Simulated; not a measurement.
Born–Oppenheimer molecular dynamics of BH$_{5}$OS (8 atoms, charge 0, multiplicity 1). It starts at the highest image of a converged band. Of that band: Neighbouring images differ by up to 1.2 eV, so the band resolves the path poorly. A vibrational analysis at the climbing image gives one clearly imaginary mode, 1768i cm⁻¹: a first-order saddle point.

Method: RHF/def2-SVP.

```yaml
ensemble: NVE (velocity Verlet)
time_step: 0.5 fs
steps_asked: 200
starting_velocities_drawn_for: 300 K
seed: 5847
```

First frame:

```xyz
8
Properties=species:S:1:pos:R:3
B -0.526 -0.242 -0.488
O 0.711 0.588 -0.768
H -0.421 -1.392 -0.799
H -1.557 0.345 -0.676
H 0.767 0.573 0.496
S -0.121 -0.102 1.619
H 0.526 1.434 -1.152
H 0.620 -1.204 1.768
```

**Question.** What does the run give?

**Answer.** The run went to its last step.

```
steps done                                               : 200
time covered                                             : 100 fs
mean temperature over the second half                    : 1120 K
spread of the potential energy over the second half      : 21.0 meV per atom
mean potential energy of the second half above the start : -79.6 meV per atom
```

The conserved energy stayed within 1.5 meV per atom of its start (net change -0.73 meV per atom), so the integration is sound. The system heated up, since it started high on the potential surface and ran downhill. A run of 0.1 ps of so small a system gives no equilibrium averages. The orbitals stay closed-shell, which can raise the energy where a bond breaks towards radicals; this wasn't checked here.

**Question.** What happens to the structure?

**Answer.** The step under study would form B1–S6, O2–H5 and break B1–O2, H5–S6. These pairs go: B1–S6 2.15 → 1.96 Å, O2–H5 1.27 → 0.96 Å, B1–O2 1.51 → 3.66 Å, H5–S6 1.58 → 4.29 Å. In the last frame they stand as after the step (other bonds may differ from the relaxed reactants and products). It ends as BH3S + H2O. Pairs count as bonded within 1.25 times the sum of covalent radii (0.12 Å more for H–H). This is one draw of velocities; another would differ in detail.

**Question.** How do temperature and energy run in time?

**Answer.** 
```json
{"time (fs)": "0.0", "T (K)": "300", "potential energy less start (eV)": "0.000", "conserved less start (meV/atom)": "0.00"}
{"time (fs)": "5.0", "T (K)": "206", "potential energy less start (eV)": "0.075", "conserved less start (meV/atom)": "0.28"}
{"time (fs)": "10.0", "T (K)": "547", "potential energy less start (eV)": "-0.193", "conserved less start (meV/atom)": "-0.11"}
{"time (fs)": "15.0", "T (K)": "571", "potential energy less start (eV)": "-0.206", "conserved less start (meV/atom)": "0.55"}
{"time (fs)": "20.0", "T (K)": "806", "potential energy less start (eV)": "-0.382", "conserved less start (meV/atom)": "1.36"}
{"time (fs)": "25.0", "T (K)": "1077", "potential energy less start (eV)": "-0.599", "conserved less start (meV/atom)": "0.40"}
{"time (fs)": "30.0", "T (K)": "1439", "potential energy less start (eV)": "-0.893", "conserved less start (meV/atom)": "-1.26"}
{"time (fs)": "35.0", "T (K)": "1244", "potential energy less start (eV)": "-0.743", "conserved less start (meV/atom)": "-1.36"}
{"time (fs)": "40.0", "T (K)": "929", "potential energy less start (eV)": "-0.483", "conserved less start (meV/atom)": "0.58"}
{"time (fs)": "45.0", "T (K)": "1067", "potential energy less start (eV)": "-0.585", "conserved less start (meV/atom)": "1.18"}
{"time (fs)": "50.0", "T (K)": "1118", "potential energy less start (eV)": "-0.633", "conserved less start (meV/atom)": "0.25"}
{"time (fs)": "55.0", "T (K)": "1230", "potential energy less start (eV)": "-0.727", "conserved less start (meV/atom)": "-0.67"}
{"time (fs)": "60.0", "T (K)": "1191", "potential energy less start (eV)": "-0.700", "conserved less start (meV/atom)": "-1.14"}
{"time (fs)": "65.0", "T (K)": "995", "potential energy less start (eV)": "-0.535", "conserved less start (meV/atom)": "0.49"}
{"time (fs)": "70.0", "T (K)": "1329", "potential energy less start (eV)": "-0.800", "conserved less start (meV/atom)": "-0.32"}
{"time (fs)": "75.0", "T (K)": "1190", "potential energy less start (eV)": "-0.691", "conserved less start (meV/atom)": "-0.13"}
{"time (fs)": "80.0", "T (K)": "1092", "potential energy less start (eV)": "-0.615", "conserved less start (meV/atom)": "-0.10"}
{"time (fs)": "85.0", "T (K)": "1216", "potential energy less start (eV)": "-0.710", "conserved less start (meV/atom)": "0.03"}
{"time (fs)": "90.0", "T (K)": "927", "potential energy less start (eV)": "-0.481", "conserved less start (meV/atom)": "0.58"}
{"time (fs)": "95.0", "T (K)": "1084", "potential energy less start (eV)": "-0.614", "conserved less start (meV/atom)": "-0.75"}
{"time (fs)": "100.0", "T (K)": "1148", "potential energy less start (eV)": "-0.663", "conserved less start (meV/atom)": "-0.73"}
```

Run time: 8 min on 1 CPU thread of a shared host.
